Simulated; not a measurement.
**[H···H···SiH], doublet along the distance H1-H2**

Starting geometry:

```yaml
atoms:
  - { symbol: H, position_ang: [-2.3974, 0.0479, 0.0000] }
  - { symbol: H, position_ang: [-1.6524, 0.0479, 0.0000] }
  - { symbol: Si, position_ang: [0.1266, 0.0479, 0.0000] }
  - { symbol: H, position_ang: [0.5230, -1.4316, 0.0000] }
```

From there H2 is moved from one fragment to the other while all else, the fragments' distance too, stays fixed; atoms are numbered as listed. Energies are in kJ/mol, counted from the starting geometry at the same level.

Basis cc-pVDZ. Correlated methods freeze the noble-gas cores. Prefix R: restricted or restricted open-shell reference; prefix U: unrestricted. Active spaces: valence = (7e, 7o) chosen from the atoms' valence shells.

Unrestricted rows (U) aren't spin-pure: their determinants' ⟨S²⟩ exceeds S(S+1) by up to 0.35, so they mix in states of higher spin. Coupled cluster chose its determinant by trial CCSD, here up to 0.73 eV above the lowest Hartree–Fock solution of its kind, and MP2 stands on that determinant too. Runs in a small pair space aren't shown, since their orbitals change along the scan. A value is left out where its run failed or describes another state than the reference as far as symmetry and spin tell, or, spin-broken singlets apart, can't be checked.

Full CI is exact within this basis and frozen core; it isn't the basis-set limit. The frozen core follows each run's orbitals, which can shift R against U totals by a few meV.

| distance H1-H2 (Å) | full CI | unpaired electrons (full CI) | error RMP2 | error RCCSDT | error UCCSDT(Q) | error RCCSDTQ | error CASSCF (valence space) | error NEVPT2 (valence space) |
| --- | --- | --- | --- | --- | --- | --- | --- | --- |
| 0.693 | 5.2 | 1.07 | -1.3 | 0.0 | 0.0 | 0.0 | -0.6 | 0.7 |
| 0.745 | 0.0 | 1.07 | 0.0 | 0.0 | 0.0 | 0.0 | 0.0 | 0.0 |
| 0.793 | 4.4 | 1.08 | 1.4 | 0.0 | 0.0 | 0.0 | 0.6 | -0.8 |
| 0.842 | 15.5 | 1.09 | 3.3 | 0.1 | 0.0 | 0.0 | 1.2 | -1.7 |
| 0.890 | 31.2 | 1.10 | 5.6 | 0.1 | 0.0 | 0.0 | 1.8 | -2.7 |
| 0.939 | 50.7 | 1.12 | 8.5 | 0.1 | 0.0 | 0.0 | 2.3 | -3.8 |
| 0.987 | 72.3 | 1.15 | 12.3 | 0.2 | 0.0 | 0.0 | 2.4 | -4.7 |
| 1.036 | 96.3 | 1.21 | 17.1 | 0.3 | 0.0 | 0.0 | 1.9 | -5.1 |
| 1.084 | 121.5 | 1.28 | – | 0.4 | 0.0 | 0.0 | 0.5 | -5.2 |

Unpaired electrons are Σ n²(2−n)² over natural occupations. Errors are those of relative energies. In total energy the starting point itself misses full CI by: RMP2 90.1, RCCSDT 0.3, UCCSDT(Q) 0.0, RCCSDTQ 0.0, CASSCF (valence space) 223.3, NEVPT2 (valence space) 69.9 kJ/mol.

Spread of the error over the points with a reference, to 1.084 Å (largest less smallest): RCCSDTQ 0.0, UCCSDT(Q) 0.1, RCCSDT 0.5, CASSCF (valence space) 3.0, NEVPT2 (valence space) 5.9, RMP2 18.3 (8 of 9 points) kJ/mol.

Cost: 198 timed runs behind this (inputs of 4 atoms) needed 0.56 to 85 s of wall time each (median 3.5 s), on 1 to 2 threads of AMD EPYC 7R13, plus one NVIDIA H100 GPU for 27 of the runs. Of these: CCSD(T)/cc-pVDZ (18 runs), 1.8 to 8 s each on one thread; CCSDT(Q)/cc-pVDZ (18 runs), 9.5 to 23 s each on one thread; CCSDTQ/cc-pVDZ (18 runs), 32 to 84 s each on one NVIDIA H100 GPU, with 2 threads. Launch command of the longest: `dft run in.yaml --threads 2 --pin off --events-out ev --progress --plain --max-ram 24576MiB --backend cuda --devices 0, --max-vram 18GiB`. Each time covers all that its run computed. The hosts and some GPUs were shared, and the program was a development build.
